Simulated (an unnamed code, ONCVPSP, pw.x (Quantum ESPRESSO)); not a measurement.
## germanium (Ge): does the ONCV potential hold in the solid?

```json
{
 "Element": "germanium",
 "Generator": "ONCVPSP 4.0.1.1 (patched build)",
 "Type": "optimised norm-conserving Vanderbilt (ONCV)",
 "Functional": "LDA (Perdew-Wang 92)",
 "Relativity": "scalar-relativistic",
 "Frozen core": "[Ar] 3d10",
 "Valence charge": "4",
 "Reference configuration": "4s1.5 4p2.5",
 "Partial waves": "4s: rc 1.45 bohr, ncon 4, nbas 8, qcut 4.6 1/bohr, 2 projectors, debl 3.8 Ha; 4p: rc 2.25 bohr, ncon 5, nbas 8, qcut 3.5 1/bohr, 1 projector",
 "Local potential": "polynomial inside 1.00 bohr (lpopt 5, dvloc0 0 Ha)",
 "Core correction": "polynomial model core, fcfact 0.3"
}
```

Atomic tests: cutoffs needed: 8.9 Ha and 61 Ha (the cutoffs (Ha) at which the residual kinetic energy of the hardest occupied pseudo-wave falls to 1 and 0.1 mHa per electron); ghost test: no bound ghost flagged; GHOST(+) flagged for s at 28.8 eV, p at 35.7 eV; largest excitation error: -32 meV (all-electron minus pseudo) for 4s2 4p0, out of 4 test configurations.

Crystal test: diamond Ge in pw.x 7.5, no spin, 8³ k-points, Fermi–Dirac smearing 0.01 Ry, cutoffs 145/580 Ry. The reference is all-electron LAPW (unnamed code) with the same functional, mesh and smearing; V0 and B0 come from Birch–Murnaghan fits to the pressures at five volumes. Errors are pseudo minus all-electron; Δ is the rms difference of the E(V) curves that follow from these fits, minima aligned, over ±6 % about the mean V0. Mesh and smearing are coarse, so the numbers serve the comparison and aren't converged zero-temperature values; the lattice is a test structure that the element need not adopt.

All-electron: a0 = 5.625 Å (V0 = 22.24 Å³/atom), B0 = 69.8 GPa.

How far does the potential miss the all-electron equation of state?

mean pressure error (GPa): -14.38. The pressure does not cross zero within the volumes sampled, so no fit is given. This is a poor potential for the solid. The generator flags a localised state at positive energy (s at 29 eV, p at 36 eV). 

```tsv
V (Å³/atom)	P all-electron (GPa)	P pseudo (GPa)
21.111	4.14	-12.29
21.666	1.94	-13.36
22.222	0.06	-14.23
22.778	-1.56	-14.94
23.333	-2.98	-15.49
```

At the middle volume, how do free energy and pressure move when the wave cutoff is lowered (ecutrho kept at four times it)?

```tsv
cutoff (Ry)	shift of F (meV/atom)	shift of P (GPa)
65	+11.2	-0.10
87	+4.0	-0.00
116	+1.6	+0.07
```

Cost: one of the runs behind this, made with ONCVPSP, needed 2.8 s (wall time) on one thread of Arm Neoverse V1. Command: `oncvpsp.x < Ge.dat > Ge.out`. The machine was shared with other jobs, which can slow a run.
